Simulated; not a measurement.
**Corundum V2O3**

These are r²SCAN (PAW) values and carry that method's errors.

Numerical settings: plane-wave cutoff 500 eV, 10×10×10 k mesh, Fermi–Dirac smearing 0.05 eV, magnetic order afm+--+, spin-polarised with opposed moments, scalar-relativistic PAW data made under PBE.

Cell (relaxed at this level):

```xyz
10
Lattice="4.8732 -2.4856 -0.0086 4.8732 2.4856 -0.0086 3.6127 0.0000 4.1079" Properties=species:S:1:pos:R:3 pbc="T T T"
V      4.6561     0.0000     1.4257
V      2.0235     0.0000     0.6196
V      8.7031     0.0000     2.6649
V     11.3357     0.0000     3.4710
O      8.2130     0.9588     1.0140
O      7.3397     0.7634     3.8663
O      7.8259    -1.7222     2.2783
O      5.1462    -0.9588     3.0766
O      6.0195    -0.7634     0.2244
O      5.5333     1.7222     1.8123
```

For corundum V2O3, the equilibrium volume per atom comes out as 9.97 Å³/atom, the lattice constant a is 4.971 Å and the lattice parameter c comes out as 13.971 Å.

Note: the magnetic order was assumed, not searched for or taken from measurement; the relaxation could not lower the start's symmetry, so the cell can be a saddle point above a distorted one.

Computed values are for the static lattice.
